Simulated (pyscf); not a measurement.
Routes from F–SiH: [singlet] + ammonia (NH₃)

Candidate steps break at most two bonds and form at most two. Each was searched with GFN2-xTB (tblite) first. Structures and frequencies: ωB97X-D3(BJ)/def2-SVP in PySCF. Energies: ωB97M-D3(BJ)/def2-TZVP, eV, from the separated reactants, singlet surface; ΔG‡ with ideal gas, 1 atm, RRHO with modes under 100 cm⁻¹ raised to 100, one conformer, R ln 2 for chiral ones without a mode under 150 cm⁻¹.

```json
[
 {"products": "H₂N–Si:–F [singlet] + H₂", "type": "four-centre exchange", "ΔE‡": "0.28", "ΔE": "-1.28", "ΔG‡ 298 K": "0.67", "ΔG‡ 900 K": "1.58", "ν‡ (cm⁻¹)": "1481i"},
 {"products": "H₂N–SiH₂–F", "type": "insertion", "ΔE‡": "0.60", "ΔE": "-2.76", "ΔG‡ 298 K": "1.00", "ΔG‡ 900 K": "1.91", "ν‡ (cm⁻¹)": "1612i"},
 {"products": "HN=SiH–F + H₂", "type": "concerted two-bond exchange", "ΔE‡": "2.57", "ΔE": "-0.16", "ΔG‡ 298 K": "2.81", "ΔG‡ 900 K": "3.66", "ν‡ (cm⁻¹)": "1416i"}
]
```

Row 1: On the reactant side the descent ends in an adduct with a N–Si contact, 1.16 eV under the separated species and 1.40 eV under the saddle at ωB97X-D3(BJ)/def2-TZVP. Row 2: On the reactant side the descent ends in an adduct with a N–Si contact, 1.16 eV under the separated species and 1.65 eV under the saddle at ωB97X-D3(BJ)/def2-TZVP. Row 3: On the reactant side the descent ends in an adduct with a N–Si contact (not fully relaxed), 1.16 eV under the separated species and 3.75 eV under the saddle at ωB97X-D3(BJ)/def2-TZVP. 

Candidates for which no direct saddle was found, with how the search ended (this doesn't prove that none exists):
- H₂N–SiH: + HF: search ended without exactly one imaginary mode

Plain bond fissions and candidates not yet searched are not listed, and one of them may be faster. Each barrier is that of the saddle found; lower ones may exist. One closed-shell reference is unstable to symmetry breaking; treat the single-reference values with care.
